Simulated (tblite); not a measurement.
CHCl$_{3}$, triplet, at the geometry of the source list (a higher spin typed on purpose: for a closed-shell molecule this is an excited state); IPEA1-xTB in tblite.

Input for tblite:
```
$ tblite run mol.xyz --method ipea1 --charge 0 --spin 2 --json tblite.json --no-restart

# file mol.xyz
5

Cl    -0.80000000     1.48110000    -0.43510000
C      0.00290000     0.00110000     0.11580000
Cl    -0.90250000    -1.42970000    -0.40560000
Cl     1.66890000    -0.06370000    -0.48340000
H      0.03060000     0.01120000     1.20840000
```

Problem. Predict the main parts of the log of this tblite run.

Solution. 
```
xTB calculator
 | screened Coulomb repulsion
 | Coulomb electrostatics
 |  * isotropic Klopman-Ohno-Mataga-Nishimoto electrostatics
 |  * onsite third-order electrostatics
 | DFT-D3(BJ) dispersion correction

halogen bonding energy    0.0000000000000E+00 Eh
repulsion energy          4.6883809623558E-02 Eh
dispersion energy        -2.0395046011608E-03 Eh
number of electrons       2.6000000000000E+01 e
integral cutoff           4.0000000000000E+01 bohr

------------------------------------------------------------
  cycle        total energy    energy error   density error
------------------------------------------------------------
      1     -15.77495344603  -1.5819798E+01   2.5840930E-01
      2     -15.77979971399  -4.8462680E-03   2.3737487E-01
      3     -15.84899565566  -6.9195942E-02   1.1224503E-01
      4     -15.85155409550  -2.5584398E-03   1.8812810E-02
      5     -15.85173431333  -1.8021783E-04   1.8084275E-02
      6     -15.85221908841  -4.8477509E-04   2.2160140E-03
      7     -15.85223023002  -1.1141601E-05   2.9350619E-04
      8     -15.85223027376  -4.3741762E-08   2.3256526E-04
      9     -15.85223033736  -6.3601183E-08   2.3183624E-05
     10     -15.85223033775  -3.9391068E-10   2.0427368E-06
------------------------------------------------------------

electronic energy        -1.5897074642775E+01 Eh
total energy             -1.5852230337753E+01 Eh

Post processing:
 | Mayer-Wiberg bond orders

[Info] JSON dump of results written to 'tblite.json'
```
